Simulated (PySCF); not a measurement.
Match the calculated data to a structure.

All candidates are C3H4N2S.

| technique | computed result |
| --- | --- |
| Dipole | 3.60 D [CAM-B3LYP/def2-SVPD] |
| 13C NMR | chemical shifts (computed TMS as zero) by class: 152.3 (1 C), 147.6 (1 C), 125.3 (1 C) ppm [GIAO PBE0/pcSseg-1] |
| UV, first state | lowest singlet excitation: 4.84 eV (256 nm, f = 0.109) [TDDFT CAM-B3LYP/def2-SVPD] |
| 1H NMR | chemical shifts (computed TMS as zero) by class: 7.92 (1 H), 7.01 (1 H), 3.09 (2 H) ppm [GIAO PBE0/pcSseg-1] |
| Polarisability | 67.1 au [CAM-B3LYP/def2-SVPD] |
| Rotational structure | rotational constants A, B, C: 7.534, 2.584, 1.927 GHz [PBE0-D3(BJ)/def2-SVP] |
| Valence photoelectron | vertical ionisation energy: 8.35 eV [ΔSCF CAM-B3LYP/def2-SVPD] |

Gas-phase values; electronic properties from PySCF, density fitting. Levels stand in brackets. Isolated species at its PBE0-D3(BJ)/def2-SVP geometry, gas phase. NMR classes are plain means over equivalent atoms (diastereotopic ones count apart unless rotation or inversion swaps them), as if these changed places fast.

Problem. Which candidate is it?
A. `Nc1cnsc1`
B. `N#CCC(N)=S`
C. `Nc1nccs1`

Solution. A. It is `Nc1cnsc1`. Numbering: `[NH2:1][c:2]1[cH:3][n:4][s:5][cH:6]1`. Its formula, C3H4N2S, gives 3 degrees of unsaturation: 1 ring and 2 π bonds in the structure found (Kekulé form). 3 carbons fall into 3 classes; from least to most shielded: aromatic CH next to a ring nitrogen [C3] (152.3 ppm), aromatic carbon bearing nitrogen [C2] (147.6 ppm), aromatic CH next to a ring sulfur [C6] (125.3 ppm). Hydrogen classes from least to most shielded: 1 H on an aromatic CH next to a ring nitrogen, C3 (7.92 ppm), 1 H on an aromatic CH next to a ring sulfur, C6 (7.01 ppm), 2 H on an aniline-type nitrogen, N1 (3.09 ppm). The first electron is taken from the HOMO, whose largest Löwdin shares are 0.26 on the aniline-type nitrogen, 0.21 on the ring sulfur, 0.16 on the aromatic carbon bearing nitrogen and 0.15 on the aromatic CH next to a ring sulfur. By its constants the optimised geometry is an asymmetric top.

The others, at the same levels:
- `Nc1nccs1` fails: its computed 13C shifts are 171.0 (1 C), 144.5 (1 C), 113.8 (1 C) ppm, 1H shifts are 7.05 (1 H), 6.29 (1 H), 4.06 (2 H) ppm and rotational constant A is 5.358 GHz (against 7.534 GHz).
- `N#CCC(N)=S` fails: its computed 13C shifts are 196.0 (1 C), 120.2 (1 C), 32.8 (1 C) ppm, 1H shifts are 7.04 (1 H), 6.44 (1 H), 3.46 (2 H) ppm and lowest singlet excitation is 3.47 eV (358 nm, f = 0.000) (against 4.84 eV).

Each candidate is one conformer, not necessarily the lowest. Dipoles, sizes and rotational constants follow the conformer. The torsions of the flexible species, by atom-mapped SMILES:
- `[NH2:1][c:2]1[cH:3][n:4][s:5][cH:6]1`: H–N1–C2–C3 29°, H–N1–C2–C3 161°
- `[NH2:1][c:2]1[n:3][cH:4][cH:5][s:6]1`: H–N1–C2–N3 155°, H–N1–C2–N3 15°
- `[N:1]#[C:2][CH2:3][C:4]([NH2:5])=[S:6]`: C2–C3–C4–N5 -2°, H–N5–C4–C3 180°, H–N5–C4–C3 1°

Wall time of the runs with 10 atoms in the input: PBE0/pcSseg-1 NMR shielding (3 runs), 7.8 to 20 s each; PBE0-D3(BJ)/def2-SVP geometry optimisation (2 runs), 19 to 95 s each; TDDFT CAM-B3LYP/def2-SVPD (2 runs), 28 s to 4.6 min each. They ran on one thread of Arm Neoverse V1 (where recorded). Each time covers all that its run computed. Some hosts were shared with other jobs.
